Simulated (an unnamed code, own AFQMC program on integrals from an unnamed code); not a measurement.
AFQMC on a folder of integrals that the unnamed code wrote.

```yaml
crystal:
  periodic: [false, false, false]
  atoms:
    - {symbol: C, position_ang: [-1.387395, -0.764535, -0.080922]}
    - {symbol: C, position_ang: [-0.042199, -1.033592, 0.586143]}
    - {symbol: Ga, position_ang: [1.336602, 0.350253, 0.304119]}
    - {symbol: N, position_ang: [0.894265, 1.789550, -0.713117]}
    - {symbol: H, position_ang: [-1.291128, -0.671741, -1.174896]}
    - {symbol: H, position_ang: [-1.843864, 0.171412, 0.279998]}
    - {symbol: H, position_ang: [-2.115632, -1.570830, 0.109621]}
    - {symbol: H, position_ang: [-0.164223, -1.158023, 1.676947]}
    - {symbol: H, position_ang: [0.381281, -1.993206, 0.239540]}
    - {symbol: H, position_ang: [2.798496, 0.340003, 0.873345]}
    - {symbol: H, position_ang: [1.522375, 2.555948, -0.922378]}
    - {symbol: H, position_ang: [-0.011678, 1.929759, -1.144300]}
basis:
  gaussian: {orbitals: def2-TZVP}
magnetization: {spin_polarized: false}
correlation: {method: ccsd_t, electrons: outside_noble_gas, hamiltonian_folder: ham}
```

```sh
$ dft run in.yaml --threads 1 --pin off --events-out ev --progress --plain --max-ram 16896MiB --backend cuda --devices 0, --max-vram 18GiB
```

Options of the walk:

```
--method phaseless --trial hf --walkers 600 --populations 10 --least-time 40 --time-step 0.005 --steps-per-block 20 --equilibration-blocks 112 --max-blocks 4000 --target-error 0.0014999999999999998 --factor-cut 1e-05 --seed 5140 --taylor-order 6
```

Times are imaginary, in 1/Eh. The walk had a cap of 149 s. With eight or more populations the least sampling time is a fifth of least-time, and the error comes from their spread. Filled inner d shells are frozen with the cores.

```
orbitals 172  electrons 12 12  factors 1266 of 1309
reference energy -2058.15470351 Eh
CCSD correlation -0.68050619 Eh in 11 cycles, weight of the determinant in the CISD state 0.7940
energy of the start -2058.154704 Eh
 block  time / (1/Eh)  mean weight  energy / Eh
     1     0.100  1.0038  -2058.358598
     2     0.200  1.0055  -2058.480416
     3     0.300  1.0043  -2058.580610
     4     0.400  1.0049  -2058.647837
     5     0.500  1.0038  -2058.695611
     8     0.800  1.0023  -2058.779498
    34     3.400  1.0007  -2058.847225
   100    10.000  1.0001  -2058.835742
   133    13.300  1.0017  -2058.865426
   232    23.200  1.0005  -2058.864860
   331    33.100  1.0004  -2058.891541
   430    43.000  1.0000  -2058.852954
   529    52.900  0.9987  -2058.855423
   628    62.800  0.9997  -2058.867924
   727    72.700  0.9987  -2058.862402
   826    82.600  1.0001  -2058.875664
   925    92.500  0.9978  -2058.866492
  1024   102.400  0.9997  -2058.859624
  1123   112.300  0.9989  -2058.886309
  1222   122.200  0.9988  -2058.857582
  1321   132.100  1.0000  -2058.883630
error from the spread of 10 populations
energy -2058.863934 +/- 0.001477 Eh
(rows thinned)
```

Q: Estimate how long the walk took on 1 × NVIDIA H100 80GB HBM3 with 2 threads of AMD EPYC 7R13 Processor (Zen 3) (shared host) (the card was shared).

A: 2 min of wall time.

The run passed its tests (sampling time, drift between the halves within three errors, error under three times the target), which doesn't prove that it has relaxed.

Against this walk (error 40.2 meV) on the same determinant: CCSD(T) 104.4 meV higher, a separate phaseless walk with a CISD trial and standard settings 56.8 ± 40.7 meV higher (within the noise). The error is statistical and leaves out the bias of the constraint. None of these is a sure reference here.

Cautions: constraint bias not in the error; no relativity below Rb; no spin-orbit coupling; inner d shell frozen.
